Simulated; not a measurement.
The (113) face of germanium in a growth gas of 10 Torr H2 at 1000 K. For the counts of H on the top face that lie lowest in this gas, and for the bare face, the lowest of the starts tried (cell area 55.0 Å²). G₀ is the top face's excess energy a cell: the slab's energy less bulk crystal and ½ H2 at 0 K for each atom, less the H-closed bottom (half the excess of the slab with H on both faces). Vibrations of the surface, zero-point energies and the entropy of mixing on the surface are left out, and the structures are those that fit small cells.

Level of theory: PBE (plane waves to 420 eV, PAW).

```json
[
 {"structure (named by its start)": "1 pair of surface atoms bonded, no caps", "H": "0", "G₀ (eV a cell)": "2.90"},
 {"structure (named by its start)": "1 pair of surface atoms bonded, H on all but both atoms of one pair (paired Ge atom of the top plane)", "H": "2", "G₀ (eV a cell)": "2.38"},
 {"structure (named by its start)": "1 pair of surface atoms bonded, H on 3 of 4 dangling bonds, none on a Ge atom 0.4 Å lower (ends with 1.0 μB)", "H": "3", "G₀ (eV a cell)": "2.01"},
 {"structure (named by its start)": "1 pair of surface atoms bonded, H on every dangling bond", "H": "4", "G₀ (eV a cell)": "1.31"},
 {"structure (named by its start)": "unpaired: 0 pairs of surface atoms bonded, H on every dangling bond", "H": "6", "G₀ (eV a cell)": "1.58"}
]
```

Gas data: H2 has Θ_rot = 85.35 K, σ = 2, Θ_vib = 5987 K.

**Question.** Find the chemical potential of H in this gas, then the surface energy of each structure. Which one does the gas favour?

**Answer.** For an ideal gas μ = −kT ln(q_t q_r q_v) with q_t = (2πmkT/h²)^(3/2) kT/p, q_r = T/(σΘ_rot), q_v = 1/(1 − e^(−Θ_vib/T)); kT = 0.0862 eV. H2: q_t = 1.76e8, q_r = 5.86, q_v = 1.003, μ = -1.789 eV, so Δμ(H) = -0.894 eV. With γ = (G₀ − n_H Δμ(H))/A and 1 eV/Å² = 16.02 J/m²: 0 H: 0.84 J/m²; 2 H: 1.21 J/m²; 3 H: 1.37 J/m²; 4 H: 1.42 J/m²; 6 H: 2.02 J/m². Lowest: 1 pair of surface atoms bonded, no caps, by 0.37 J/m².

Loss of hydrogen. The H-covered start (4 H) and the lowest bare one cross where Δμ(H) = (G₀(H) − G₀(bare))/n_H = -0.40 eV; at 10 Torr H2 the formula above reaches that value near 500 K. Above it the bare face is lower. The bare row is the best of small cells; a real clean face may reconstruct on a larger one and lie lower, which would bring the crossing down, and partly covered structures and the entropy of mixing smear the change over a range of temperature.
